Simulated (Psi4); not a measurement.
# UB3LYP/6-31G(d) (spherical functions) run of C2HS (SMILES [CH]=C=S)

What is the energy change on altering one bond length of C2HS at UB3LYP/6-31G* (spherical functions)? 

Program for the calculation: Psi4 1.11.

4 further runs of the same task are left out: 3 that didn't finish, 1 set aside as unsound or not needed.

### Step 1. The molecule

C2HS has 4 atoms, charge 0, and is taken as a doublet. SMILES: `[CH]=C=S`. The coordinates come from a GFN2-xTB relaxation.

Bond lengths: C1–C2 1.217 Å, C2–S3 1.627 Å, C1–H4 1.049 Å. Angles: C1–C2–S3 179.6°, C2–C1–H4 178.1°.

### Step 2. Energy and forces at UB3LYP/6-31G(d) (spherical functions)

The input, calc.dat:

```
memory 1600 MB

molecule mol {
  0 2
  C     -0.332660     0.586060    -0.336580
  C      0.202990    -0.370140     0.193190
  S      0.912210    -1.646090     0.911530
  H     -0.782530     1.430180    -0.768140
  symmetry c1
}

set {
  basis 6-31G*
  reference uks
  puream true
  e_convergence 1e-09
  d_convergence 1e-08
  scf_type pk
  dft_radial_points 99
  dft_spherical_points 590
  maxiter 200
}

result, w = gradient("b3lyp", return_wfn=True)
oeprop(w, "MULLIKEN_CHARGES", "WIBERG_LOWDIN_INDICES", "DIPOLE")
```

Launch:

```
psi4 -n 1 calc.dat calc.out
```

calc.out, shortened:

```text
[...]
  Running in c1 symmetry.
[...]
  Nuclear repulsion =   71.335602607953732
[...]
  Multiplicity = 2
[...]
  Nalpha       = 15
  Nbeta        = 14
[...]
    Number of basis functions: 48
[...]
   @UKS iter   1:  -474.71458444851891   -2.15290e-01   1.12629e-02 DIIS/ADIIS
[...]
   @UKS iter  35:  -474.89362782456226   -5.11591e-13   1.30618e-09 DIIS
[...]
   @S^2 Observed:                7.637458095E-01
[...]
    Orbital Energies [Eh]
    ---------------------
    Alpha Occupied:
       1A    -88.893511     2A    -10.238450     3A    -10.220317
       4A     -7.968562     5A     -5.934835     6A     -5.930727
       7A     -5.921832     8A     -0.824609     9A     -0.737503
      10A     -0.562613    11A     -0.446359    12A     -0.376252
      13A     -0.357265    14A     -0.271307    15A     -0.243600
    Alpha Virtual:
      16A      0.022445    17A      0.036166    18A      0.070302
      19A      0.119191    20A      0.207041    21A      0.340234
      22A      0.341102    23A      0.359004    24A      0.431098
      25A      0.515135    26A      0.528114    27A      0.630927
[...]
  @UKS Final Energy:  -474.89362782456226
   => Energetics <=
    Nuclear Repulsion Energy =             71.3356026079537315
    One-Electron Energy =                -793.7887430095045147
    Two-Electron Energy =                 277.2863661386845706
    DFT Exchange-Correlation Energy =     -29.7268535616960925
    Empirical Dispersion Energy =           0.0000000000000000
    VV10 Nonlocal Energy =                  0.0000000000000000
    Total Energy =                       -474.8936278245622589
[...]
  -Total Gradient:
     Atom            X                  Y                   Z
    ------   -----------------  -----------------  -----------------
       1        0.009128648126    -0.016156489670     0.009130955853
       2       -0.015336564438     0.027149654067    -0.015816452776
       3        0.000115582193     0.000036141611     0.000513101619
       4        0.006092349637    -0.011029371203     0.006172290851
[...]
 Multipole Moments:
 ------------------------------------------------------------------------------------
     Multipole            Electronic (a.u.)      Nuclear  (a.u.)        Total (a.u.)
 ------------------------------------------------------------------------------------
 L = 1.  Multiply by 2.5417464519 to convert [e a0] to [Debye]
 Dipole X            :          0.8860339           -1.1632158           -0.2771819
 Dipole Y            :         -1.6014069            2.1193583            0.5179514
 Dipole Z            :          0.8768847           -1.1468361           -0.2699514
 Magnitude           :                                                    0.6465116
[...]
  Mulliken Charges: (a.u.)
   Center  Symbol    Alpha    Beta     Spin     Total
       1     C     3.32206  2.82086  0.50121 -0.14292
       2     C     2.95130  3.09874 -0.14744 -0.05004
       3     S     8.34024  7.67240  0.66784 -0.01264
       4     H     0.38640  0.40800 -0.02161  0.20560
   Total alpha = 15.00000, Total beta = 14.00000, Total charge = -0.00000
  Wiberg Bond Indices using Orthogonal Lowdin Orbitals:
  Total Bond Index:
  Irrep: 1 Size: 4 x 4
[...]
```

Wall time 30 s (1 thread of Intel Xeon Platinum 8259CL at 2.50GHz (Skylake/Cascade Lake), shared host); peak memory 0.49 GiB.

### Step 3. The distorted shape

The input, job.dat:

```
memory 1.6 GB

molecule {
  0 2
  C     -0.265166     0.459417    -0.271833
  C      0.270484    -0.496783     0.257937
  S      0.979704    -1.772733     0.976277
  H     -0.782530     1.430180    -0.768140
  symmetry c1
}

set basis 6-31G*
set reference uks
set puream true
set e_convergence 1e-09
set d_convergence 1e-08
set scf_type pk
set dft_radial_points 99
set dft_spherical_points 590
set maxiter 200

result, w = gradient('b3lyp', return_wfn=True)
oeprop(w, 'MAYER_INDICES', 'DIPOLE', 'QUADRUPOLE', title='B3LYP')
```

Launch:

```
psi4 job.dat job.out -n 1
```

job.out, shortened:

```text
[...]
  Running in c1 symmetry.
[...]
  Nuclear repulsion =   70.765392853325665
[...]
  Multiplicity = 2
[...]
  Nalpha       = 15
  Nbeta        = 14
[...]
    Number of basis functions: 48
[...]
   @UKS iter   1:  -474.70861420745581   -2.49586e-01   1.10936e-02 ADIIS/DIIS
[...]
   @UKS iter  15:  -474.88242059878189   -1.98952e-12   7.31941e-09 DIIS
[...]
   @S^2 Observed:                7.638945961E-01
[...]
  @UKS Final Energy:  -474.88242059878189
   => Energetics <=
    Nuclear Repulsion Energy =             70.7653928533256646
    One-Electron Energy =                -792.7456317519978484
    Two-Electron Energy =                 276.7823029299096902
    DFT Exchange-Correlation Energy =     -29.6844846300194405
    Empirical Dispersion Energy =           0.0000000000000000
    VV10 Nonlocal Energy =                  0.0000000000000000
    Total Energy =                       -474.8824205987818914
[...]
  -Total Gradient:
     Atom            X                  Y                   Z
    ------   -----------------  -----------------  -----------------
       1        0.048195783475    -0.089123587900     0.046767897216
       2       -0.015715978246     0.027708437065    -0.016238944372
       3       -0.000131972257     0.000483422237     0.000265093854
       4       -0.032347832271     0.060931649153    -0.030794177842
[...]
 Multipole Moments:
 ------------------------------------------------------------------------------------
     Multipole            Electronic (a.u.)      Nuclear  (a.u.)        Total (a.u.)
 ------------------------------------------------------------------------------------
 L = 1.  Multiply by 2.5417464519 to convert [e a0] to [Debye]
 Dipole X            :          0.9148920           -1.2253387           -0.3104467
 Dipole Y            :         -1.6549742            2.2359233            0.5809490
 Dipole Z            :          0.9048303           -1.2064306           -0.3016003
 Magnitude           :                                                    0.7244596
 L = 2.  Multiply by 1.3450342976 to convert [e a0^2] to [Debye ang]
 Quadrupole XX       :        -49.7569000           32.7250880          -17.0318120
 Quadrupole XY       :         56.6708301          -58.9021992           -2.2313691
[...]
```

It took 17 s on 1 thread of Intel Xeon Platinum 8259CL at 2.50GHz (Skylake/Cascade Lake), shared host; peak memory 0.49 GiB.

### Step 4. Summary of results

Level: UB3LYP/6-31G* (spherical functions).

| quantity | value |
| --- | --- |
| first shape: total energy | -474.89363 Eh |
| first shape: dipole moment | 1.64 D |
| first shape: HOMO energy (highest over α and β) | -6.35 eV |
| first shape: LUMO energy (lowest over α and β) | -4.55 eV |
| first shape: ⟨S²⟩ | 0.764 |
| first shape: largest force on an atom | 1.798 eV/Å |
| distorted shape: total energy | -474.88242 Eh |
| distorted shape: dipole moment | 1.84 D |
| distorted shape: HOMO energy (highest over α and β) | -6.31 eV |
| distorted shape: LUMO energy (lowest over α and β) | -4.50 eV |
| distorted shape: ⟨S²⟩ | 0.764 |
| distorted shape: largest force on an atom | 5.738 eV/Å |
| energy change with the C1–H4 bond stretched from 1.049 to 1.207 Å | 0.305 eV |

In words: With the C1–H4 bond stretched from 1.049 to 1.207 Å the energy rises by 0.30 eV (7.0 kcal/mol). The first shape isn't relaxed at this level, so the change isn't measured from a minimum. The largest force (first shape) is 1.80 eV/Å: the shape isn't a stationary point for this species at this level.
